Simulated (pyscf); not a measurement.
`[SiH]1=[SiH][SiH2][SiH2]1` + `[H][H]` → `[SiH][SiH2][SiH2][SiH3]` [singlet] (concerted two-bond exchange; singlet surface; Si–Si, H–H broken, H–Si, H–Si formed). Structures and frequencies: ωB97X-D3(BJ)/def2-SVP in PySCF. Energies in kcal/mol from the separated reactants.

| level | barrier | reaction energy |
|---|---|---|
| ωB97X-D3(BJ)/def2-TZVP | 28.6 | -6.7 |
| PBE/def2-TZVP | [?] | -8.7 |
| PBE0-D3(BJ)/def2-TZVP | 22.4 | -9.9 |
| M06-2X/def2-TZVP | [?] | [?] |
| ωB97M-D3(BJ)/def2-TZVP | 24.5 | -13.5 |
| HF/def2-TZVP | 42.7 | -10.7 |

What belongs in the gaps?


- PBE/def2-TZVP, barrier: 21.5
- M06-2X/def2-TZVP, barrier: 26.2
- M06-2X/def2-TZVP, reaction energy: -11.7

The functionals in the table span 7.1 kcal/mol in this barrier, from PBE to ωB97X-D3(BJ)/def2-TZVP. On the product side the descent ends in a point that may be a rotor saddle (no frequency run), 2.1 kcal/mol over the lowest minimum found and 33.3 kcal/mol under the saddle at ωB97X-D3(BJ)/def2-TZVP. :HSi–SiH₂–SiH₂–SiH₃ [singlet] is closed by a dative Si–Si, H–Si contact. :HSi–SiH₂–SiH₂–SiH₃ [singlet] lies 30.1 kcal/mol over its isomer cyclic H₈Si₄ (SMILES [SiH2]1[SiH2][SiH2][SiH2]1) (electronic energy, ωB97M-D3(BJ)/def2-TZVP). One saddle was located; it need not be the lowest between these sides.
